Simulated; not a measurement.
A run for the program: U-CCSD(T)/6-31G on CS, a point of a bond scan (R = 3.524 Å).

Input:
```yaml
crystal:
  periodic: [false, false, false]
  atoms:
    - {symbol: C, position_ang: [-0.00000000, -0.00000000, -1.11416208]}
    - {symbol: S, position_ang: [0.00000000, 0.00000000, 2.40937550]}
basis:
  gaussian:
    orbitals: 6-31G
correlation: {method: ccsd_t, electrons: outside_noble_gas}
scf: {omitted_lower_state_checks: [cluster_reference]}
magnetization: {spin_polarized: true, initial_magnetization: 0}
```

It printed:

```
WARN dft: RAYON_NUM_THREADS=1 ignored (pool sized by the plan → 1); use --threads N
Functional definition: HF
these checks for a lower state are left out or cut short: cluster_reference
integrals: 0.00 GiB planned
267 factors; integrals over basis functions are off by at most 2.0e-4 eV
mean field: 0.05 GiB planned
mean field evaluation 1: about -11811.6911 eV, gradient 2.8e1 eV
mean field evaluation 2: about -11811.6956 eV, gradient 2.8e1 eV
mean field evaluation 4: about -11679.6235 eV, gradient 9.8e1 eV
mean field evaluation 8: about -11836.4438 eV, gradient 3.8e0 eV
mean field evaluation 16: about -11836.6970 eV, gradient 2.0e-6 eV
mean field evaluation 32: about -11839.4615 eV, gradient 4.5e-5 eV
mean field evaluation 64: about -11837.7240 eV, gradient 1.4e0 eV
mean field evaluation 96: about -11841.0572 eV, gradient 2.7e-6 eV
mean field evaluation 128: about -11841.0311 eV, gradient 3.1e-3 eV
mean field evaluation 160: about -11840.9456 eV, gradient 1.2e-1 eV
mean field evaluation 192: about -11841.0034 eV, gradient 1.4e0 eV
mean field evaluation 224: about -11841.0430 eV, gradient 3.0e-1 eV
mean field evaluation 256: about -11840.9885 eV, gradient 5.0e-7 eV
mean field evaluation 288: about -11841.0312 eV, gradient 2.4e-2 eV
mean field evaluation 320: about -11840.9309 eV, gradient 1.4e-6 eV
mean field evaluation 352: about -11840.9985 eV, gradient 1.0e0 eV
mean field evaluation 384: about -11841.0098 eV, gradient 1.0e-2 eV
mean field evaluation 416: about -11839.4748 eV, gradient 1.3e-6 eV
mean field evaluation 448: about -11831.1736 eV, gradient 3.8e-3 eV
mean field -11841.05717405 eV, -435.1508249895 hartree, gradient 3.6e-6 eV, S^2 2.004049; 26 other end points of the search recorded, 0 dependent functions left out
6 core orbitals not correlated
reference -11841.05717405 eV, -435.1508249895 hartree; 5, 5 occupied and 11, 11 virtual orbitals, 267 factors
second order -1.13445095 eV of doubles, -0.00000000 eV of singles
coupled cluster: 0.05 GiB planned
cycle   1  -1.45310456 eV  change   -3.2e-1 eV  update   4.9e-2
cycle   2  -1.63848560 eV  change   -1.9e-1 eV  update   2.2e-2
cycle   3  -1.64895231 eV  change   -1.0e-2 eV  update   5.5e-3
cycle   4  -1.65036023 eV  change   -1.4e-3 eV  update   3.1e-3
cycle   5  -1.65145509 eV  change   -1.1e-3 eV  update   2.4e-3
cycle   6  -1.65173091 eV  change   -2.8e-4 eV  update   2.1e-3
cycle   7  -1.65192361 eV  change   -1.9e-4 eV  update   1.7e-3
cycle   8  -1.65346521 eV  change   -1.5e-3 eV  update   1.4e-3
cycle   9  -1.65397243 eV  change   -5.1e-4 eV  update   7.6e-4
cycle  10  -1.65399481 eV  change   -2.2e-5 eV  update   4.9e-4
cycle  11  -1.65396688 eV  change    2.8e-5 eV  update   4.0e-4
cycle  12  -1.65416924 eV  change   -2.0e-4 eV  update   2.9e-4
cycle  13  -1.65425183 eV  change   -8.3e-5 eV  update   1.7e-4
cycle  14  -1.65420719 eV  change    4.5e-5 eV  update   1.3e-4
cycle  15  -1.65416163 eV  change    4.6e-5 eV  update   1.1e-4
cycle  16  -1.65414321 eV  change    1.8e-5 eV  update   1.1e-4
cycle  17  -1.65416776 eV  change   -2.5e-5 eV  update   1.0e-4
cycle  18  -1.65423263 eV  change   -6.5e-5 eV  update   8.8e-5
cycle  19  -1.65423947 eV  change   -6.8e-6 eV  update   7.2e-5
cycle  20  -1.65422720 eV  change    1.2e-5 eV  update   6.4e-5
cycle  21  -1.65422346 eV  change    3.7e-6 eV  update   5.5e-5
cycle  22  -1.65423721 eV  change   -1.4e-5 eV  update   4.4e-5
cycle  23  -1.65424344 eV  change   -6.2e-6 eV  update   3.5e-5
cycle  24  -1.65423914 eV  change    4.3e-6 eV  update   3.0e-5
cycle  25  -1.65422958 eV  change    9.6e-6 eV  update   2.6e-5
cycle  26  -1.65422112 eV  change    8.5e-6 eV  update   2.2e-5
cycle  27  -1.65421884 eV  change    2.3e-6 eV  update   1.5e-5
cycle  28  -1.65421843 eV  change    4.2e-7 eV  update   1.0e-5
coupled cluster: 0.05 GiB planned
perturbative correction -0.01830977 eV, -0.0006728716 hartree
Total energy: -11842.72970225 eV, -435.2122892671 hartree
Checks for a lower state left out: cluster_reference
```

The calculation finished and met its thresholds. Its determinant has ⟨S²⟩ = 2.00, a mixture of spin states.

Cost: around 1.5 core-seconds (rough).
